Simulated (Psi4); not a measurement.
# C2H3O+ (SMILES CC#[O+]) at BLYP/def2-TZVP

What is the energy change on altering one bond length of C2H3O+ at BLYP/def2-TZVP? 

The calculation is run with Psi4 1.11.

4 further runs of the same task are left out: 2 that didn't finish, 2 set aside as unsound or not needed.

### Step 1. The molecule

C2H3O+ has 6 atoms, charge +1, and is taken as a singlet. SMILES: `CC#[O+]`. Geometry: relaxed at PBE0-D4/def2-TZVP.

Bond lengths: C1–C2 1.418 Å, C2–O3 1.111 Å, C1–H4 1.098 Å, C1–H5 1.098 Å, C1–H6 1.098 Å. Angles: C1–C2–O3 180.0°, C2–C1–H4 108.3°, C2–C1–H5 108.3°, C2–C1–H6 108.3°, H4–C1–H5 110.6°, H4–C1–H6 110.6°, H5–C1–H6 110.6°.

### Step 2. A single-point energy at BLYP/def2-TZVP

Input file job.in:

```
memory 1600 MB

molecule {
  1 1
  C     -0.60773592     0.58279154    -0.36396125
  C      1.16728383    -1.11985170     0.69919867
  O      2.55850020    -2.45286451     1.53200097
  H     -0.13927282     0.84489655    -2.36820478
  H     -2.50218636    -0.23810549    -0.15779213
  H     -0.47639996     2.38332259     0.65856955
  units bohr
  symmetry c1
  no_reorient
  no_com
}

set globals {
  basis def2-TZVP
  puream true
  e_convergence 1e-09
  d_convergence 1e-08
  scf_type pk
  dft_radial_points 99
  dft_spherical_points 590
}

energy_value, wavefunction = energy("blyp", return_wfn=True)
oeprop(wavefunction, "MULLIKEN_CHARGES", "QUADRUPOLE", "WIBERG_LOWDIN_INDICES", title="BLYP")
print_variables()
```

Launch:

```console
psi4 -n 1 job.in job.out
```

job.out:

```text
[...]
  Running in c1 symmetry.
[...]
  Nuclear repulsion =   64.708135197237624
[...]
  Multiplicity = 1
[...]
  Nalpha       = 11
  Nbeta        = 11
[...]
    Number of basis functions: 111
[...]
   @RKS iter   1:  -152.70590220760698    1.05629e-01   6.88843e-03 DIIS/ADIIS
[...]
   @RKS iter  10:  -152.95017896241114   -1.38698e-11   3.81602e-09 DIIS
[...]
    Orbital Energies [Eh]
    ---------------------
    Doubly Occupied:
       1A    -19.165430     2A    -10.348967     3A    -10.220212
       4A     -1.360024     5A     -1.003741     6A     -0.771662
       7A     -0.728458     8A     -0.728454     9A     -0.719947
      10A     -0.644375    11A     -0.644363
[...]
  @RKS Final Energy:  -152.95017896241114
   => Energetics <=
    Nuclear Repulsion Energy =             64.7081351972376240
    One-Electron Energy =                -328.1259867374474197
    Two-Electron Energy =                 130.6463542129605457
    DFT Exchange-Correlation Energy =     -20.1786816351619258
    Empirical Dispersion Energy =           0.0000000000000000
    VV10 Nonlocal Energy =                  0.0000000000000000
    Total Energy =                       -152.9501789624111439
[...]
 Multipole Moments:
 ------------------------------------------------------------------------------------
     Multipole            Electronic (a.u.)      Nuclear  (a.u.)        Total (a.u.)
 ------------------------------------------------------------------------------------
 L = 1.  Multiply by 2.5417464519 to convert [e a0] to [Debye]
 Dipole X            :        -20.5388045           20.7074299            0.1686254
 Dipole Y            :         19.6932213          -19.8551634           -0.1619421
 Dipole Z            :        -12.2989793           12.4000049            0.1010257
 Magnitude           :                                                    0.2546880
 L = 2.  Multiply by 1.3450342976 to convert [e a0^2] to [Debye ang]
 Quadrupole XX       :        -78.6272311           69.2660435           -9.3611875
 Quadrupole XY       :         59.9507614          -60.8307451           -0.8799837
[...]
  Mulliken Charges: (a.u.)
   Center  Symbol    Alpha    Beta     Spin     Total
       1     C     3.10778  3.10778  0.00000 -0.21556
       2     C     2.85618  2.85618  0.00000  0.28763
       3     O     3.89096  3.89096  0.00000  0.21808
       4     H     0.38169  0.38169  0.00000  0.23662
       5     H     0.38169  0.38169  0.00000  0.23661
       6     H     0.38169  0.38169  0.00000  0.23661
   Total alpha = 11.00000, Total beta = 11.00000, Total charge =  1.00000
  Wiberg Bond Indices using Orthogonal Lowdin Orbitals:
[...]
```

Run time: 17 s. Hardware: 1 thread of Intel Xeon 6975P-C (Granite Rapids), shared host; peak memory 0.63 GiB.

### Step 3. The distorted shape: energy and forces at BLYP/def2-TZVP

Input file job.in:

```
memory 1.6 GB

molecule geom {
  1 1
  C     -0.62743443     0.31274211    -0.51732386
  C      1.14758532    -1.38990112     0.54583605
  O      2.53880170    -2.72291393     1.37863836
  H     -0.15897132     0.57484713    -2.52156739
  H     -2.52188487    -0.50815491    -0.31115474
  H     -0.47639996     2.38332259     0.65856955
  units au
  symmetry c1
}

set puream true
set e_convergence 1e-09
set d_convergence 1e-08
set scf_type pk
set dft_radial_points 99
set dft_spherical_points 590

energy_value, wavefunction = gradient('blyp/def2-TZVP', return_wfn=True)
oeprop(wavefunction, 'WIBERG_LOWDIN_INDICES', 'MAYER_INDICES', 'QUADRUPOLE', title='BLYP')
```

Launch:

```console
psi4 -i job.in -o job.out -n 1
```

job.out:

```text
[...]
  Running in c1 symmetry.
[...]
  Nuclear repulsion =   64.153246209498718
[...]
  Multiplicity = 1
[...]
  Nalpha       = 11
  Nbeta        = 11
[...]
    Number of basis functions: 111
[...]
   @RKS iter   1:  -152.70167423134779    7.77131e-02   6.75900e-03 DIIS/ADIIS
[...]
   @RKS iter  11:  -152.93968324310100   -7.75913e-12   8.94368e-09 DIIS
[...]
    Orbital Energies [Eh]
    ---------------------
    Doubly Occupied:
       1A    -19.161745     2A    -10.345486     3A    -10.229571
       4A     -1.356793     5A     -0.995627     6A     -0.766072
       7A     -0.725634     8A     -0.723146     9A     -0.711998
      10A     -0.642133    11A     -0.624060
[...]
  @RKS Final Energy:  -152.93968324310100
   => Energetics <=
    Nuclear Repulsion Energy =             64.1532462094987181
    One-Electron Energy =                -327.1356832736474871
    Two-Electron Energy =                 130.1729304079075291
    DFT Exchange-Correlation Energy =     -20.1301765868597613
    Empirical Dispersion Energy =           0.0000000000000000
    VV10 Nonlocal Energy =                  0.0000000000000000
    Total Energy =                       -152.9396832431010012
[...]
  -Total Gradient:
     Atom            X                  Y                   Z
    ------   -----------------  -----------------  -----------------
       1       -0.003326488192    -0.049144433764    -0.027681925908
       2        0.023242499286    -0.024850729857     0.012708152763
       3       -0.027186933652     0.025991299483    -0.016334553262
       4       -0.000229332025    -0.003302695086     0.002672521561
       5        0.003829963735    -0.001450214533    -0.001131876172
       6        0.003670409204     0.052756624942     0.029767735779
[...]
 Multipole Moments:
 ------------------------------------------------------------------------------------
     Multipole            Electronic (a.u.)      Nuclear  (a.u.)        Total (a.u.)
 ------------------------------------------------------------------------------------
 L = 1.  Multiply by 2.5417464519 to convert [e a0] to [Debye]
 Dipole X            :          2.1908234           -3.0731292           -0.8823058
 Dipole Y            :         -2.1725538            3.0802009            0.9076471
 Dipole Z            :          1.2771941           -1.7751724           -0.4979784
 Magnitude           :                                                    1.3602460
 L = 2.  Multiply by 1.3450342976 to convert [e a0^2] to [Debye ang]
 Quadrupole XX       :        -59.7354417           50.9794139           -8.7560278
 Quadrupole XY       :         42.0109688          -43.6689850           -1.6580161
[...]
```

Run time: 26 s. Hardware: 1 thread of Intel Xeon 6975P-C (Granite Rapids), shared host; peak memory 0.62 GiB.

### Step 4. What came out

At BLYP/def2-TZVP:

```
                                                         quantity          value
                                        first shape: total energy  -152.95018 Eh
                                         first shape: HOMO energy      -17.53 eV
                                         first shape: LUMO energy       -9.35 eV
                                       first shape: HOMO–LUMO gap        8.18 eV
                                    distorted shape: total energy  -152.93968 Eh
                                     distorted shape: HOMO energy      -16.98 eV
                                     distorted shape: LUMO energy       -9.38 eV
                                   distorted shape: HOMO–LUMO gap        7.60 eV
                        distorted shape: largest force on an atom     3.121 eV/Å
energy change with the C1–H6 bond stretched from 1.098 to 1.263 Å       0.286 eV
```

**Reading.** With the C1–H6 bond stretched from 1.098 to 1.263 Å the energy rises by 0.29 eV (6.6 kcal/mol). The first shape isn't relaxed at this level, so the change isn't measured from a minimum. Mulliken charges (first shape) run from -0.22 on C1 to +0.29 on C2; they depend strongly on the basis.
